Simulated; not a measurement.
**Worked example: C4H9Cl + BH2(NH2) → C4H11N + BH2Cl**

Species: C4H9Cl `CCCCCl`, singlet; BH2(NH2), singlet; C4H11N (butylamine) `CCCCN`, singlet; BH2Cl `BCl`, singlet. The partners trade Cl for NH2: C–Cl and B–NH2 bonds give way to C–NH2 and B–Cl.

Shapes, held fixed at every level: PBE0-D4/def2-TZVP. Flexible molecules stand in one conformer, not always the lowest. Programs: an electronic-structure code. Electronic energies: no zero-point or thermal term.

At CCSD(T)/CBS estimate; 1 Eh = 2625.50 kJ/mol:

```
 species  energy (Eh)
  C4H9Cl  -617.418858
BH2(NH2)   -81.934993
  C4H11N  -213.537667
   BH2Cl  -485.789093
```

Work out ΔE of the reaction at this level.


1. Products less reactants: (-213.537667) + (-485.789093) − [(-617.418858) + (-81.934993)] = 0.027091 Eh = +71.1 kJ/mol.

Other levels give +66.0 (PBE0/def2-SVP) to +74.2 kJ/mol (B2PLYP/def2-TZVPP). No measured value is set beside it here. The CBS estimate extrapolates MP2 from def2-TZVPP and def2-QZVPP and adds CCSD(T) − MP2 in the triple-zeta set, cores frozen.

Cost: 19 of the runs behind this (inputs of 4 to 16 atoms) took 0.55 s to 2.9 min of wall time each (median 3.1 s), on 1 to 4 threads of various AMD EPYC, Arm Neoverse and Intel Xeon processors (where recorded). Some hosts were shared with other jobs. The program was a development build.
